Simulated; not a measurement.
A nudged elastic band was laid between two geometries of BH3O + H2 (7 atoms, charge 0, multiplicity 1).

Theory: RKS PBE-D4/def2-SVP.

```yaml
movable_images: 7
climbing_image: yes
spring: 5.0 eV/Å²
optimiser: quadratic models (default)
start_path: through a guess of the saddle point
force_threshold: 0.05 eV/Å
iteration_limit: 60
end_points: relaxed
```

Initial state:

```xyz
7
Properties=species:S:1:pos:R:3
B -0.108 -0.918 -0.038
O -0.163 0.088 0.871
H -1.005 0.109 1.363
H 0.920 -1.008 -0.682
H -1.051 -1.682 -0.184
H 0.287 3.212 1.680
H 0.332 2.480 1.445
```

Final state:

```xyz
7
Properties=species:S:1:pos:R:3
B -0.084 0.164 -0.048
O -0.052 0.212 1.643
H -0.939 0.505 1.932
H 1.059 -0.179 -0.325
H -0.950 -0.673 -0.268
H -0.376 1.315 -0.373
H 0.555 0.937 1.893
```

(1) What changes between the two ends?

(2) Give the energies along the band, and the barrier.

(3) What is the geometry of the highest image?

(4) What are the harmonic wavenumbers there?

Results:

(1) Bonds broken: H6–H7. Bonds formed: B1–H6, O2–H7. BH3O + H2 becomes BH5O.

(2) The run converged. The highest image is number 6 of 0 to 8, 1.39 eV above the first end and 0.73 eV above the last; the last end lies 0.66 eV above the first. A vibrational analysis at the climbing image gives one clearly imaginary mode, 1141i cm⁻¹: a first-order saddle point. The orbitals stay closed-shell, which can raise the energy where a bond breaks towards radicals; this wasn't checked here.

```csv
image,path coordinate (Å),energy (eV),H6–H7 (Å),B1–H6 (Å),O2–H7 (Å)
0,0.00,0.00,0.77,4.49,2.51
1,0.78,0.01,0.77,4.19,2.53
2,1.56,0.02,0.77,3.82,2.64
3,2.34,0.03,0.77,3.39,2.85
4,3.12,0.07,0.77,2.66,2.70
5,3.90,0.37,0.77,1.99,2.07
6,4.68,1.39,1.04,1.36,1.30
7,5.60,0.70,2.13,1.23,0.98
8,6.52,0.66,2.48,1.23,0.98
```

(3) 
```xyz
7
Properties=species:S:1:pos:R:3
B 0.013 0.065 0.187
O 0.033 0.189 1.768
H -0.881 0.065 2.085
H 1.074 -0.328 -0.251
H -1.040 -0.336 -0.275
H 0.019 1.409 -0.038
H -0.006 1.216 0.981
```

(4) 1141i, 480, 789, 810, 993, 1018, 1061, 1129, 1214, 1331, 2031, 2126, 2502, 2605, 3715 cm⁻¹.

Run time: 2.2 min on 1 thread of Arm Neoverse V1 (shared host), peak memory 0.096 GiB.
